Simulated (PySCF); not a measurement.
A mixed set of molecules. Computed with TDDFT PBE0/def2-SVPD, vertical, gas phase, core orbitals frozen in the response in PySCF. Geometries: GFN2-xTB; one conformer of each isolated species. Triplets are in the Tamm–Dancoff approximation. 'Strongest' means the level of largest summed f among the lowest 8 singlets; it needn't be the same kind of state in each.

Question: Rank by computed energy of the strongest computed level, lowest first.
A. `FC1C=C[C@H](O[SiH3])C=1` (C5H7FOSi)
B. `CC1=CC1(F)F` (C4H4F2)
C. `CC[C@@H](O)C` (C4H10O)
D. `FCC#CCF` (C4H4F2)
E. `C#CC(C)(F)F` (C4H4F2)
F. `C#C[Si@@H](C)[C@@H](F)C=O` (C5H7FOSi)
G. `N=O` (HNO)

Answer: A (4.56 eV), F (6.02 eV), G (6.70 eV), B (7.77 eV), C (8.45 eV), D (8.68 eV), E (9.17 eV).

```tsv
SMILES	strongest (eV)	HOMO (eV)	T1 (eV)	f (S1)	first f ≥ 0.01 (nm)	S1 mainly
FC1=C[C@@H](O[SiH3])C=C1	4.56	-6.78	2.80	0.038	272	H→L (98%)
C#C[Si@@H](C)[C@@H](F)C=O	6.02	-7.74	3.60	0.005	206	H→L (88%)
N=O	6.70	-7.17	0.34	0.000	185	H→L (100%)
CC1=CC1(F)F	7.77	-8.26	4.98	0.001	162	H→L (99%)
CC[C@H](C)O	8.45	-7.75	6.75	0.018	176	H→L (82%)
FCC#CCF	8.68	-8.30	5.13	0.000	162	H→L (94%)
C#CC(C)(F)F	9.17	-8.82	5.26	0.000	149	H→L (89%)
```

H and L stand for HOMO and LUMO.

Time and hardware: 7 timed runs behind this (TDDFT PBE0/def2-SVPD; inputs of 3 to 15 atoms) took 2.4 s to 2.2 min of wall time each (median 41 s), on one thread of Arm Neoverse V1 or Intel Xeon at 2.5 GHz (where recorded). Some hosts were shared, so the times are rough.
